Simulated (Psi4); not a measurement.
**BH5NSi− (SMILES BN[SiH2-]): HF/6-311+G(d,p)**

Aim: the energy change on altering one bond length of BH5NSi− at HF/6-311+G**, from 2 runs. 

Program for the calculation: Psi4 1.11.

## 1. The structure to begin with

The species is BH5NSi− (8 atoms), typed as a singlet with charge -1. SMILES: `BN[SiH2-]`. Geometry: a GFN2-xTB relaxation, a rough one for these elements and not checked as a minimum.

Bond lengths: B1–N2 1.361 Å, N2–Si3 1.805 Å, B1–H4 1.188 Å, B1–H5 1.204 Å, N2–H6 1.011 Å, Si3–H7 1.495 Å, Si3–H8 1.515 Å. Angles: B1–N2–Si3 129.7°, B1–N2–H6 118.1°, Si3–N2–H6 112.1°, N2–B1–H4 120.0°, N2–B1–H5 121.4°, N2–Si3–H7 100.9°, N2–Si3–H8 97.1°, H4–B1–H5 118.6°, H7–Si3–H8 98.7°.

## 2. Energy and forces at HF/6-311+G(d,p)

run.py

```python
import psi4

psi4.set_memory(1600000000)
psi4.set_num_threads(1)
psi4.set_output_file('bh5nsi.out', False)

mol = psi4.geometry("""
-1 1
B
N 1 1.360596
Si 2 1.804593 1 129.70812
H 1 1.187954 2 119.98276 3 -0.08614
H 1 1.203733 4 118.6113 2 -179.51724
H 2 1.010797 1 118.13126 4 -178.3627
H 3 1.495394 2 100.86611 6 -128.72143
H 3 1.515337 7 98.74065 2 -99.07336
symmetry c1
no_reorient
no_com
""")

psi4.set_options({
    'puream': True,
    'e_convergence': 1e-09,
    'd_convergence': 1e-08,
    'scf_type': 'pk',
})

E, wfn = psi4.gradient("hf/6-311+G**", molecule=mol, return_wfn=True)
psi4.oeprop(wfn, "MAYER_INDICES", "MULLIKEN_CHARGES", "DIPOLE", title="HF")
print('gradient / Eh bohr^-1')
print(E.np.round(6))
print(f'energy = {wfn.energy():.10f} Eh')
```

Run with:

```bash
$ python run.py
```

bh5nsi.out, shortened:

```text
[...]
  Running in c1 symmetry.
[...]
  Nuclear repulsion =   91.406827858126377
[...]
  Multiplicity = 1
[...]
  Nalpha       = 16
  Nbeta        = 16
[...]
   @RHF iter   2:  -370.95958396175359   -1.07981e-01   3.42127e-03 DIIS/ADIIS
[...]
   @RHF iter  12:  -371.01766939585673   -3.52429e-12   2.66531e-09 DIIS
[...]
 Multipole Moments:
 ------------------------------------------------------------------------------------
     Multipole            Electronic (a.u.)      Nuclear  (a.u.)        Total (a.u.)
 ------------------------------------------------------------------------------------
 L = 1.  Multiply by 2.5417464519 to convert [e a0] to [Debye]
 Dipole X            :         -1.1962439            1.5803490            0.3841051
 Dipole Y            :          0.6057834            0.7745828            1.3803662
 Dipole Z            :         -0.5094616           -0.2368019           -0.7462634
 Magnitude           :                                                    1.6155051
[...]
  Mulliken Charges: (a.u.)
   Center  Symbol    Alpha    Beta     Spin     Total
       1     B     2.37621  2.37621  0.00000  0.24758
       2     N     3.81572  3.81572  0.00000 -0.63144
       3    SI     6.97841  6.97841  0.00000  0.04317
[... 4 lines of this table left out ...]
       8     H     0.66337  0.66337  0.00000 -0.32673
   Total alpha = 16.00000, Total beta = 16.00000, Total charge = -1.00000
  Mayer Bond Indices:
[...]
```

The script printed:

```text
gradient / Eh bohr^-1
[[ 0.001191 -0.005621  0.007519]
 [-0.002169 -0.022709 -0.010153]
 [ 0.018665  0.016574 -0.013628]
 [-0.000746  0.005825  0.005166]
 [ 0.000366 -0.003021  0.002457]
 [-0.000972  0.008539  0.009477]
 [-0.010879  0.003181  0.002678]
 [-0.005456 -0.002769 -0.003517]]
energy = -371.0176693959 Eh
```

Wall time 9.6 s (1 thread of Intel Xeon Platinum 8223CL at 3.00GHz (Skylake/Cascade Lake), shared host); peak memory 0.41 GiB.

## 3. The distorted shape, same level

calc.inp

```
memory 1600 MB

molecule {
  -1 1
  B     -0.98124407     2.96202098     1.14956764
  N     -0.48708069     1.43070031     3.15498280
  Si     0.23213018    -1.90202068     3.22622548
  H     -0.95937616     1.11480613    -3.43072219
  H     -1.45065204     5.16986360     1.43145809
  H     -0.55620687     2.18987888     4.90639987
  H      2.37742286    -2.02339779     1.39084788
  H      1.74154892    -1.88884929     5.65964471
  units bohr
  symmetry c1
}

set globals {
  puream        true
  e_convergence 1e-09
  d_convergence 1e-08
  scf_type      pk
}

result, w = gradient('hf/6-311+G**', return_wfn=True)
oeprop(w, 'DIPOLE', 'WIBERG_LOWDIN_INDICES', 'MULLIKEN_CHARGES', title='HF')
```

Run with:

```bash
$ psi4 -n 1 calc.inp calc.out
```

calc.out, shortened:

```text
[...]
  Running in c1 symmetry.
[...]
  Nuclear repulsion =   88.900605590759668
[...]
  Multiplicity = 1
[...]
  Nalpha       = 16
  Nbeta        = 16
[...]
   @RHF iter   1:  -370.69113087857534   -8.77604e-01   5.35433e-03 DIIS/ADIIS
[...]
   @RHF iter  13:  -370.86283909085193   -6.42331e-12   3.25294e-09 DIIS
[...]
 Multipole Moments:
 ------------------------------------------------------------------------------------
     Multipole            Electronic (a.u.)      Nuclear  (a.u.)        Total (a.u.)
 ------------------------------------------------------------------------------------
 L = 1.  Multiply by 2.5417464519 to convert [e a0] to [Debye]
 Dipole X            :         -1.2668727            1.4115655            0.1446928
 Dipole Y            :          1.2669369            0.6064804            1.8734173
 Dipole Z            :          3.2296834           -0.9850630            2.2446204
 Magnitude           :                                                    2.9272768
[...]
  Mulliken Charges: (a.u.)
   Center  Symbol    Alpha    Beta     Spin     Total
       1     B     2.46936  2.46936  0.00000  0.06128
       2     N     3.72896  3.72896  0.00000 -0.45791
       3    SI     6.96740  6.96740  0.00000  0.06521
[... 4 lines of this table left out ...]
       8     H     0.66224  0.66224  0.00000 -0.32449
   Total alpha = 16.00000, Total beta = 16.00000, Total charge = -1.00000
  Wiberg Bond Indices using Orthogonal Lowdin Orbitals:
[...]
```

Wall time 9.3 s (1 thread of Intel Xeon Platinum 8223CL at 3.00GHz (Skylake/Cascade Lake), shared host); peak memory 0.41 GiB.

## 4. Results

At HF/6-311+G**:

| quantity | value |
| --- | --- |
| first shape: total energy | -371.01767 Eh |
| first shape: HOMO energy | -1.55 eV |
| first shape: LUMO energy | 4.66 eV |
| first shape: HOMO–LUMO gap | 6.20 eV |
| first shape: largest force on an atom | 1.462 eV/Å |
| distorted shape: total energy | -370.86284 Eh |
| distorted shape: HOMO energy | -2.07 eV |
| distorted shape: LUMO energy | 4.19 eV |
| distorted shape: HOMO–LUMO gap | 6.26 eV |
| distorted shape: largest force on an atom | 2.285 eV/Å |
| energy change with the B1–H4 bond stretched from 1.188 to 2.613 Å | 4.213 eV |

One bond (distorted shape) is far stretched, which a spin-restricted single reference describes badly; a broken-symmetry solution may lie lower. With the B1–H4 bond stretched from 1.188 to 2.613 Å the energy rises by 4.21 eV (407 kJ/mol). The first shape isn't relaxed at this level, so the change isn't measured from a minimum. A restricted reference can't describe the breaking bond well at this length. The largest force (first shape) is 1.46 eV/Å: the shape isn't a stationary point for this species at this level. Mulliken charges (first shape) run from -0.63 on N2 to +0.25 on B1; in a basis this large or diffuse they mean little.
